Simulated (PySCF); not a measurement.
Gas-phase reaction: CH3COOH + 6 CO = 2 C2H2 (acetylene) + 4 CO2

Computed with PySCF and rigid-rotor harmonic-oscillator thermochemistry at 1 bar. Table values come from the NASA 1993 polynomials. † marks an energy on the PBE0/def2-TZVP geometry and frequencies; other levels use their own. MP2 and CCSD(T) freeze the core. 6-31G* has spherical d functions here. All species are closed-shell singlets. B3LYP is the form with VWN-RPA correlation. MP2 isn't extrapolated to the basis-set limit; its ΔH°(298 K) is -61.1 kJ in def2-SVP and -81.2 kJ in def2-TZVPP. CCSD(T) isn't extrapolated to the basis-set limit; its ΔH°(298 K) is 34.6 kJ in def2-SVP and 14.3 kJ in def2-TZVPP. The harmonic model lacks anharmonicity and excited electronic states, which grow with temperature; levels with a mode under 35 cm⁻¹ are left out. Internal rotation in CH3COOH is treated as a harmonic vibration of one conformer, which makes the entropy rough.

```json
[
 {"level": "table", "ΔH°(298 K), kJ": "-22.2", "minus table": "-", "ΔG°(1600 K), kJ": "300.6"},
 {"level": "B3LYP/6-31G*", "ΔH°(298 K), kJ": "-90.6", "minus table": "-68.4", "ΔG°(1600 K), kJ": "236.1"},
 {"level": "CCSD(T)/def2-SVP†", "ΔH°(298 K), kJ": "34.6", "minus table": "56.8", "ΔG°(1600 K), kJ": "373.4"},
 {"level": "CCSD(T)/def2-TZVPP†", "ΔH°(298 K), kJ": "14.3", "minus table": "36.5", "ΔG°(1600 K), kJ": "353.2"},
 {"level": "HF/def2-TZVP†", "ΔH°(298 K), kJ": "160.1", "minus table": "182.3", "ΔG°(1600 K), kJ": "499.0"},
 {"level": "MP2/def2-SVP†", "ΔH°(298 K), kJ": "-61.1", "minus table": "-38.9", "ΔG°(1600 K), kJ": "277.7"},
 {"level": "PBE0/def2-TZVP", "ΔH°(298 K), kJ": "-147.9", "minus table": "-125.7", "ΔG°(1600 K), kJ": "191.0"},
 {"level": "ωB97M-V/def2-TZVP†", "ΔH°(298 K), kJ": "0.5", "minus table": "22.7", "ΔG°(1600 K), kJ": "339.3"}
]
```
